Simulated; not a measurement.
## Other spins and charges of SiP, quartet at one geometry

Geometry (PBE0/def2-TZVP stationary point for this spin):

```tsv
atom	x (Å)	y (Å)	z (Å)
Si	0.0000	0.0000	0.0000
P	0.0000	0.0000	2.3430
```

Basis 6-31G. Only valence electrons are correlated (noble-gas cores frozen). Active spaces: valence = (9e, 8o) chosen from the atoms' valence shells.

Gaps are energies of the second state less the first, at fixed atoms, for a selection of the levels run; each method lands on the state that its own search finds for that charge and spin.

For open shells CISD and CISDTQ are restricted-active-space CI with the open shells as a complete middle space.

Removing an electron, to the triplet: 6.974 eV at full CI (quartet A1, triplet ion A2, in C2v).

By full CI's occupations no single determinant describes the quartet well.

```
                   level  gap (eV)  error (meV)
                  CISDTQ     6.969           -5
  CASSCF (valence space)     6.693         -281
  NEVPT2 (valence space)     6.870         -104
  MRCISD (valence space)     6.951          -23
MRCISD+Q (valence space)     6.965           -9
```

For one of the two states the restricted determinant has another symmetry than the lowest full-CI state, so methods that keep it describe a higher state and are left out.

Doublet less quartet: -1.170 eV at full CI (quartet A1, doublet B2, in C2v).

Large singles or doubles amplitudes warn of static correlation in the SiP doublet.

By full CI's occupations no single determinant describes the quartet well.

```
                   level  gap (eV)  error (meV)
                  CISDTQ    -1.148           22
  CASSCF (valence space)    -1.211          -41
  NEVPT2 (valence space)    -1.192          -22
  MRCISD (valence space)    -1.180          -10
MRCISD+Q (valence space)    -1.177           -7
```

For one of the two states the restricted determinant has another symmetry than the lowest full-CI state, so methods that keep it describe a higher state and are left out.

Sextet less quartet: 1.286 eV at full CI (quartet A1, sextet A1, in C2v).

By full CI's occupations no single determinant describes the quartet well.

```json
{"level": "CISDTQ", "gap (eV)": "1.276", "error (meV)": "-10"}
{"level": "CASSCF (valence space)", "gap (eV)": "1.211", "error (meV)": "-75"}
{"level": "NEVPT2 (valence space)", "gap (eV)": "1.271", "error (meV)": "-15"}
{"level": "MRCISD (valence space)", "gap (eV)": "1.278", "error (meV)": "-8"}
{"level": "MRCISD+Q (valence space)", "gap (eV)": "1.281", "error (meV)": "-5"}
```

For one of the two states the restricted determinant has another symmetry than the lowest full-CI state, so methods that keep it describe a higher state and are left out.

Removing an electron, to the quintet: 8.156 eV at full CI (quartet A1, quintet ion B2, in C2v).

By full CI's occupations no single determinant describes the quartet well.

```
                   level  gap (eV)  error (meV)
                  CISDTQ     8.146          -10
  CASSCF (valence space)     7.824         -332
  NEVPT2 (valence space)     8.048         -108
  MRCISD (valence space)     8.133          -23
MRCISD+Q (valence space)     8.149           -7
```

For one of the two states the restricted determinant has another symmetry than the lowest full-CI state, so methods that keep it describe a higher state and are left out.

Full CI is exact within this basis and frozen core; it isn't the basis-set limit.

Timing: 113 timed runs behind this (inputs of 2 atoms) took 0.42 to 87 s of wall time each (median 2.8 s), on one thread of Intel Xeon Platinum 8259CL. For example: PBE0/6-31G (5 runs), 0.69 to 1.5 s each; PBE/6-31G (5 runs), 0.63 to 2.8 s each. Launch command: `dft run in.yaml --threads 1 --pin off --events-out ev --progress --plain --max-ram 2393MiB`. This isn't a like-for-like benchmark. The hosts were shared, so the times are rough. The program was a development build.
